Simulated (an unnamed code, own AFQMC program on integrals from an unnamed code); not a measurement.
Integrals from the unnamed code, then the random walk in our own AFQMC program.

```yaml
crystal:
  periodic: [false, false, false]
  atoms:
    - {symbol: C, position_ang: [0.509565, -2.142674, 0.878480]}
    - {symbol: C, position_ang: [1.024590, -1.607949, -0.453219]}
    - {symbol: Ga, position_ang: [0.434400, 0.192607, -0.908583]}
    - {symbol: F, position_ang: [0.906697, 0.988853, -2.402999]}
    - {symbol: O, position_ang: [-0.615331, 1.204355, 0.101161]}
    - {symbol: Si, position_ang: [-1.374079, 2.673478, 0.186673]}
    - {symbol: H, position_ang: [-0.589549, -2.186545, 0.907088]}
    - {symbol: H, position_ang: [0.884180, -3.161774, 1.066280]}
    - {symbol: H, position_ang: [0.826977, -1.514986, 1.724669]}
    - {symbol: H, position_ang: [2.127108, -1.586411, -0.483767]}
    - {symbol: H, position_ang: [0.720195, -2.252196, -1.295365]}
    - {symbol: H, position_ang: [-1.354972, 3.148757, 1.603125]}
    - {symbol: H, position_ang: [-0.701502, 3.697710, -0.671133]}
    - {symbol: H, position_ang: [-2.798278, 2.546766, -0.252409]}
basis:
  gaussian: {orbitals: def2-SVP}
total_charge: 1
magnetization: {spin_polarized: true, initial_magnetization: 1}
correlation: {method: ccsd_t, electrons: outside_noble_gas, hamiltonian_folder: ham}
```

```sh
$ dft run in.yaml --threads 1 --pin off --events-out ev --progress --plain --max-ram 16896MiB --backend cuda --devices 0, --max-vram 18GiB
```

Options of the walk:

```
--method phaseless --trial cisd --walkers 400 --populations 10 --least-time 60 --time-step 0.005 --steps-per-block 50 --equilibration-blocks 28 --max-blocks 4000 --target-error 0.00036 --factor-cut 1e-05 --start spin_pure --seed 9548 --release-times 0.21,0.42,0.63,0.9 --release-step 0.03 --release-every 5 --taylor-order 6
```

Times are imaginary, in 1/Eh. The walk had a cap of 337 s. With eight or more populations the least sampling time is a fifth of least-time, and the error comes from their spread. Filled inner d shells are frozen with the cores.

Log:

```
orbitals 123  electrons 18 17  factors 1067 of 1446
reference energy -2466.08311286 Eh
CCSD correlation -0.86192397 Eh in 22 cycles, weight of the determinant in the CISD state 0.7421
energy of the start -2466.944172 Eh
 block  time / (1/Eh)  mean weight  energy / Eh
     1     0.250  0.9974  -2466.905108
     2     0.500  0.9997  -2466.924321
     3     0.750  0.9995  -2466.935912
     4     1.000  0.9983  -2466.951601
     5     1.250  0.9979  -2466.952837
     7     1.750  1.0001  -2466.966476
     9     2.250  1.0016  -2466.969009
    13     3.250  1.0007  -2466.958663
    19     4.750  1.0002  -2466.979381
    25     6.250  0.9992  -2466.966352
    31     7.750  1.0010  -2466.974141
    37     9.250  0.9996  -2466.976149
    43    10.750  0.9989  -2466.975938
    49    12.250  0.9990  -2466.965101
    55    13.750  0.9980  -2466.980705
    61    15.250  1.0010  -2466.977721
    67    16.750  1.0017  -2466.965335
    73    18.250  1.0005  -2466.960260
    79    19.750  0.9993  -2466.970110
    85    21.250  0.9986  -2466.964399
    91    22.750  0.9992  -2466.975473
    97    24.250  0.9988  -2466.964102
   103    25.750  0.9996  -2466.969762
   109    27.250  1.0007  -2466.971526
   115    28.750  1.0003  -2466.972907
   121    30.250  1.0018  -2466.977301
   124    31.000  1.0001  -2466.986827
   127    31.750  0.9982  -2466.968880
   133    33.250  1.0010  -2466.967115
   139    34.750  0.9996  -2466.976434
   142    35.500  1.0005  -2466.952820
error from the spread of 10 populations
released: time / (1/Eh)  energy / Eh  error  mean overlap
  0.21  -2466.969010  0.001530  1.0204
  0.42  -2466.971304  0.002209  1.0133
  0.63  -2466.980574  0.009806  0.9983
  0.90  -2466.976505  0.003408  0.9822
energy -2466.970781 +/- 0.001483 Eh
(rows thinned)
```

The time cap ended the run before it passed its tests.

Against this walk (error 40.4 meV) on the same determinant: CCSD(T) 98.2 meV higher. The error is statistical and leaves out the bias of the constraint. None of these is a sure reference here. The released energies get too noisy after the second time (errors over twice the walk's own, or jumping) (meV from the phaseless value at times in 1/Eh: 48 ± 42 at 0.21, -14 ± 60 at 0.42, -267 ± 267 at 0.63, -156 ± 93 at 0.90), so they give no level.

Cautions: constraint bias not in the error; error above the target (40.4 against 9.8 meV); no relativity below Rb; no spin-orbit coupling; inner d shell frozen; the search met a lower determinant of the same kind, perhaps of another symmetry (216 meV lower).

The walk took 5.7 min on 1 × NVIDIA H100 80GB HBM3 with 2 threads of AMD EPYC 7R13 Processor (Zen 3), on a shared host (the card was shared). The log's last line is the phaseless energy.
